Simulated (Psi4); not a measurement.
# CH5FSi (SMILES C[SiH2]F) at HF/6-311+G(d,p)

What is the vertical singlet–triplet gap of CH5FSi at HF/6-311+G**? Input form: a Python script.

The calculation is run with Psi4 1.11.

1 further run of the same task is left out (set aside as unsound or not needed).

## (1) Starting point

The species is CH5FSi (8 atoms), meant as a singlet with charge 0. As SMILES, `C[SiH2]F`. The coordinates come from a PBE0-D4/def2-TZVP relaxation.

Bond lengths: C1–Si2 1.853 Å, Si2–F3 1.604 Å, C1–H4 1.092 Å, C1–H5 1.094 Å, C1–H6 1.092 Å, Si2–H7 1.485 Å, Si2–H8 1.485 Å. Some angles: C1–Si2–F3 109.4°, C1–Si2–H7 111.5°, C1–Si2–H8 111.5°, F3–Si2–H7 107.3°, F3–Si2–H8 107.3°, Si2–C1–H4 111.0°, Si2–C1–H5 110.1°, Si2–C1–H6 111.1°, H7–Si2–H8 109.7°, H4–C1–H5 108.1°.

## (2) Energy and forces at HF/6-311+G(d,p)

Contents of ch5fsi.py:

```python
import psi4

psi4.set_memory('1600 MB')
psi4.set_num_threads(1)
psi4.set_output_file('run.log', False)

molecule = psi4.geometry("""
C     -0.98530320     1.32337521    -0.82581032
Si     0.84735319    -1.21320417     0.74681976
F      3.67835190    -1.22756609    -0.33788303
H     -1.06278197     1.02517642    -2.86690350
H     -2.92283940     1.34775267    -0.10676953
H     -0.14588686     3.17530681    -0.46940797
H      1.01799546    -0.79519675     3.51621340
H     -0.25265638    -3.74392540     0.23810549
units bohr
symmetry c1
no_reorient
no_com
""")

options = {'basis': '6-311+G**', 'reference': 'rhf', 'puream': True, 'e_convergence': 1e-09, 'd_convergence': 1e-08, 'scf_type': 'pk'}
psi4.set_options(options)

e, wfn = psi4.gradient('scf', molecule=molecule, return_wfn=True)
psi4.oeprop(wfn, 'QUADRUPOLE', 'DIPOLE', 'MAYER_INDICES', title='SCF')
print('gradient / Eh bohr^-1')
print(e.np.round(6))
print(f'energy = {wfn.energy():.10f} Eh')
```

Started as:

```bash
python ch5fsi.py
```

run.log:

```text
[...]
  Running in c1 symmetry.
[...]
  Nuclear repulsion =  115.959115480258006
[...]
  Multiplicity = 1
[...]
  Nalpha       = 17
  Nbeta        = 17
[...]
    Number of basis functions: 104
[...]
   @RHF iter   1:  -429.15621946826002   -6.83432e-01   4.59542e-03 ADIIS/DIIS
[...]
   @RHF iter  10:  -429.26483956309943   -2.01794e-11   7.27142e-09 DIIS
[...]
    Orbital Energies [Eh]
    ---------------------
    Doubly Occupied:
       1A    -68.815639     2A    -26.277180     3A    -11.219511
       4A     -6.158822     5A     -4.267373     6A     -4.265360
       7A     -4.265208     8A     -1.579964     9A     -0.964179
      10A     -0.755451    11A     -0.661582    12A     -0.661098
      13A     -0.621228    14A     -0.573880    15A     -0.563493
      16A     -0.475723    17A     -0.466869
[...]
  @RHF Final Energy:  -429.26483956309943
   => Energetics <=
    Nuclear Repulsion Energy =            115.9591154802580064
    One-Electron Energy =                -825.2627933355918231
    Two-Electron Energy =                 280.0388382922344022
    Total Energy =                       -429.2648395630994287
[...]
  -Total Gradient:
     Atom            X                  Y                   Z
    ------   -----------------  -----------------  -----------------
       1        0.002861882238    -0.005034085400     0.003374057667
       2        0.002133809785     0.006193499929    -0.006368142056
       3       -0.000916390340    -0.000171023417     0.000489347105
       4        0.000103633555    -0.001186964251    -0.004077361826
       5       -0.003749174065    -0.000240974524     0.001641200581
       6        0.002106293771     0.003539478478     0.001167231193
       7       -0.000308292757     0.000671988120     0.004365314673
       8       -0.002231762188    -0.003771918934    -0.000591647338
[...]
 Multipole Moments:
 ------------------------------------------------------------------------------------
     Multipole            Electronic (a.u.)      Nuclear  (a.u.)        Total (a.u.)
 ------------------------------------------------------------------------------------
 L = 1.  Multiply by 2.5417464519 to convert [e a0] to [Debye]
 Dipole X            :        -36.4662433           35.6901234           -0.7761199
 Dipole Y            :         19.3063776          -19.0835882            0.2227894
 Dipole Z            :         -2.6702238            2.7709053            0.1006815
 Magnitude           :                                                    0.8137162
 L = 2.  Multiply by 1.3450342976 to convert [e a0^2] to [Debye ang]
 Quadrupole XX       :       -171.5762020          148.4434213          -23.1327807
 Quadrupole XY       :         69.1708701          -68.2101286            0.9607414
[...]
```

On the terminal:

```text
gradient / Eh bohr^-1
[[ 0.002862 -0.005034  0.003374]
 [ 0.002134  0.006193 -0.006368]
 [-0.000916 -0.000171  0.000489]
 [ 0.000104 -0.001187 -0.004077]
 [-0.003749 -0.000241  0.001641]
 [ 0.002106  0.003539  0.001167]
 [-0.000308  0.000672  0.004365]
 [-0.002232 -0.003772 -0.000592]]
energy = -429.2648395631 Eh
```

Run time: 4.2 s. Hardware: 1 thread of AMD EPYC 9R45 (Zen 5), shared host; peak memory 0.41 GiB.

## (3) The triplet, same level

Contents of ch5fsi.xyz:

```xyz
8
CH5FSi
C     -0.521400     0.700300    -0.437000
Si     0.448400    -0.642000     0.395200
F      1.946500    -0.649600    -0.178800
H     -0.562400     0.542500    -1.517100
H     -1.546700     0.713200    -0.056500
H     -0.077200     1.680300    -0.248400
H      0.538700    -0.420800     1.860700
H     -0.133700    -1.981200     0.126000
```

Contents of ch5fsi.py:

```python
import psi4

psi4.set_memory(1600000000)
psi4.set_num_threads(1)
psi4.set_output_file('run.log', False)

with open('ch5fsi.xyz') as f:
    atoms = ''.join(f.readlines()[2:])
m = psi4.geometry('0 3\n' + atoms + 'symmetry c1')

psi4.set_options({
    'basis': '6-311+G**',
    'reference': 'uhf',
    'puream': True,
    'e_convergence': 1e-09,
    'd_convergence': 1e-08,
    'scf_type': 'pk',
    'maxiter': 200,
})

energy_value = psi4.gradient('hf')
print('gradient / Eh bohr^-1')
print(energy_value.np.round(6))
```

Started as:

```bash
python ch5fsi.py
```

run.log:

```text
[...]
  Running in c1 symmetry.
[...]
  Nuclear repulsion =  115.959115419017664
[...]
  Multiplicity = 3
[...]
  Nalpha       = 18
  Nbeta        = 16
[...]
    Number of basis functions: 104
[...]
   @UHF iter   1:  -428.80855401557932   -3.35763e-01   4.84838e-03 DIIS/ADIIS
[...]
   @UHF iter  33:  -428.95370470344960    1.16529e-11   4.21009e-09 DIIS
[...]
   @S^2 Observed:                2.037132791E+00
[...]
    Orbital Energies [Eh]
    ---------------------
    Alpha Occupied:
       1A    -68.862980     2A    -26.297877     3A    -11.224923
       4A     -6.204289     5A     -4.316921     6A     -4.313572
       7A     -4.308539     8A     -1.605467     9A     -0.972392
      10A     -0.819445    11A     -0.707204    12A     -0.706275
      13A     -0.671311    14A     -0.625674    15A     -0.570272
      16A     -0.569246    17A     -0.497222    18A     -0.141100
    Alpha Virtual:
      19A      0.047913    20A      0.062353    21A      0.068421
      22A      0.093129    23A      0.109572    24A      0.118544
      25A      0.129780    26A      0.162806    27A      0.168412
[...]
  @UHF Final Energy:  -428.95370470344960
   => Energetics <=
    Nuclear Repulsion Energy =            115.9591154190176638
    One-Electron Energy =                -824.0958888110238831
    Two-Electron Energy =                 279.1830686885566593
    Total Energy =                       -428.9537047034496027
  UHF NO Occupations:
  HONO-2 :   16  A 1.9828218
  HONO-1 :   17  A 1.0000000
[...]
 Multipole Moments:
 ------------------------------------------------------------------------------------
     Multipole            Electronic (a.u.)      Nuclear  (a.u.)        Total (a.u.)
 ------------------------------------------------------------------------------------
 L = 1.  Multiply by 2.5417464519 to convert [e a0] to [Debye]
 Dipole X            :          5.5327395           -5.9361325           -0.4033930
 Dipole Y            :         -2.2156125            2.3560107            0.1403981
 Dipole Z            :         -0.1511924            0.1798230            0.0286306
 Magnitude           :                                                    0.4280856
[...]
  -Total Gradient:
     Atom            X                  Y                   Z
    ------   -----------------  -----------------  -----------------
       1        0.006672354145    -0.005842763626     0.002866245079
       2        0.018937309156    -0.042267734304     0.030537282981
       3       -0.002224692554    -0.000145369011     0.001007122926
       4       -0.002479409971    -0.003605297507    -0.001198380467
       5       -0.009704822275    -0.001211080281     0.004774232465
       6       -0.000366147374     0.001405346050     0.004248792608
       7       -0.010550831719     0.013957464366    -0.034307068124
       8       -0.000283759407     0.037709434314    -0.007928227467
[...]
```

On the terminal:

```text
gradient / Eh bohr^-1
[[ 0.006672 -0.005843  0.002866]
 [ 0.018937 -0.042268  0.030537]
 [-0.002225 -0.000145  0.001007]
 [-0.002479 -0.003605 -0.001198]
 [-0.009705 -0.001211  0.004774]
 [-0.000366  0.001405  0.004249]
 [-0.010551  0.013957 -0.034307]
 [-0.000284  0.037709 -0.007928]]
```

It took 5.4 s on 1 thread of AMD EPYC 9R45 (Zen 5), shared host; peak memory 0.41 GiB.

## (4) Summary of results

Level: HF/6-311+G**.

```
                                        quantity          value
                           singlet: total energy  -429.26484 Eh
                          singlet: dipole moment         2.07 D
                            singlet: HOMO energy      -12.70 eV
                            singlet: LUMO energy        1.54 eV
                          singlet: HOMO–LUMO gap       14.24 eV
               singlet: largest force on an atom     0.470 eV/Å
                           triplet: total energy  -428.95370 Eh
                          triplet: dipole moment         1.09 D
     triplet: HOMO energy (highest over α and β)       -3.84 eV
                                   triplet: ⟨S²⟩          2.037
               triplet: largest force on an atom     2.853 eV/Å
vertical energy of the triplet above the singlet       8.466 eV
```

**Reading.** At this shape the triplet lies 8.47 eV (817 kJ/mol) above the singlet. The largest force (singlet) is 0.47 eV/Å: the shape isn't a stationary point for this species at this level.
